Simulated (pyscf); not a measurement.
# Routes from Cl–Al(Cl)–Cl + H₂C=CH₂

Candidate steps break at most two bonds and form at most two. Each was searched with GFN2-xTB (tblite) first. Single points on ωB97X-D3(BJ)/def2-SVP structures (PySCF, gas phase). Energies: ωB97M-D3(BJ)/def2-TZVP, eV, from the separated reactants, singlet surface; ΔG‡ with ideal gas, 1 atm, RRHO with modes under 100 cm⁻¹ raised to 100, one conformer, R ln 2 for chiral ones without a mode under 150 cm⁻¹.

```tsv
products	type	ΔE‡	ΔE	ΔG‡ 298 K	ΔG‡ 900 K	ν‡ (cm⁻¹)
Cl–CH₂–CH₂–Al(Cl)–Cl	addition across a multiple bond or ene-type step	0.46	+0.38	0.98	1.94	289i
HCl + H₂C=CH–Al(Cl)–Cl	four-centre exchange	1.43	+1.44	–	–	816i
```

A dash marks a saddle under its separated products, where this table gives no free-energy barrier. Row 1: On the reactant side the descent ends in a bound adduct, 0.72 eV under the separated species and 1.02 eV under the saddle at ωB97X-D3(BJ)/def2-TZVP. Row 2: On the reactant side the descent ends in a bound adduct, 0.74 eV under the separated species and 2.07 eV under the saddle at ωB97X-D3(BJ)/def2-TZVP. On the product side the descent ends in an adduct with a Al–Cl contact, 0.43 eV under the separated species and 0.29 eV under the saddle at ωB97X-D3(BJ)/def2-TZVP. 

Plain bond fissions and candidates not yet searched are not listed, and one of them may be faster. Each barrier is that of the saddle found; lower ones may exist.
